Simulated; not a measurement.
1,2-elimination from carbon

Start structure (C2H4Cl2, closed shell), relaxed at PBE0-D4/def2-TZVP:

| atom | x (Å) | y (Å) | z (Å) |
| --- | --- | --- | --- |
| Cl1 | -1.8046 | -0.7862 | 0.7067 |
| C2 | -0.5923 | -0.0192 | -0.3425 |
| H3 | -0.6297 | -0.5566 | -1.2867 |
| Cl4 | -1.0637 | 1.6542 | -0.7116 |
| C5 | 0.7699 | -0.0636 | 0.2927 |
| H6 | 1.5021 | 0.3884 | -0.3785 |
| H7 | 1.0512 | -1.1005 | 0.4845 |
| H8 | 0.7671 | 0.4836 | 1.2354 |

The step: C₂H₄Cl₂ (CC(Cl)Cl) → C₂H₃Cl (C=CCl) + HCl; bonds formed: Cl1–H8; bonds broken: Cl1–C2, C5–H8. Basis: def2-TZVPP and def2-QZVPP; cores frozen in the correlated methods. Extrapolation: Hartree–Fock as exp(−7.88 √X), correlation as X^−2.97. Energies below are by CCSD(T) at an estimated basis limit (MP2 extrapolated from triple and quadruple zeta, plus CCSD(T) − MP2 in triple zeta).

**Question.** What are the electronic barrier and the energy of the step, from the start structure to the end structure? (Judge from chemistry; the value comes from the calculation.)

**Answer.** Computed: Barrier 253.7 kJ/mol; step energy 72.1 kJ/mol (uphill); reverse barrier, their difference, 181.6 kJ/mol. Barrier and step energy count from the start structure, the reverse barrier from the end structure.

The saddle point: One imaginary mode of 1320i cm⁻¹.
| pair | start (Å) | saddle (Å) | end (Å) |
| --- | --- | --- | --- |
| Cl1–H8 | 2.92 | 1.83 | 1.29 |
| Cl1–C2 | 1.78 | 2.66 | 3.72 |
| C5–H8 | 1.09 | 1.23 | 2.34 |

Zero-point energy (harmonic, PBE0-D4): ZPE is 151.1 kJ/mol at the start and 132.5 kJ/mol at the saddle, so the barrier goes from 253.7 to 235.2 kJ/mol.

First-order rate constant out of the start structure at 698 K by transition-state theory, with harmonic vibrational free energies alone and no tunnelling: ΔA‡ = 231.2 kJ/mol, so k = (kB T/h) exp(−ΔA‡/kB T) ≈ 10^-4 s⁻¹ (an order of magnitude at best: rotation, the number of equivalent paths and anharmonicity are left out).

No T1 diagnostic of these runs exceeds 0.028. The T1 diagnostic is large here, which may signal multireference character or strong orbital relaxation, so CCSD(T) is less sure.

For scale, one of the runs: CCSD(T)/def2-TZVPP, 202 basis functions, launched by `dft run in.yaml --threads 4 --pin off --events-out ev --progress --plain --max-ram 9574MiB`. The run took 28 s on 4 CPU threads of a Oxide Virtual Turin-like (shared host), with 2.5 GiB of host memory at its peak.
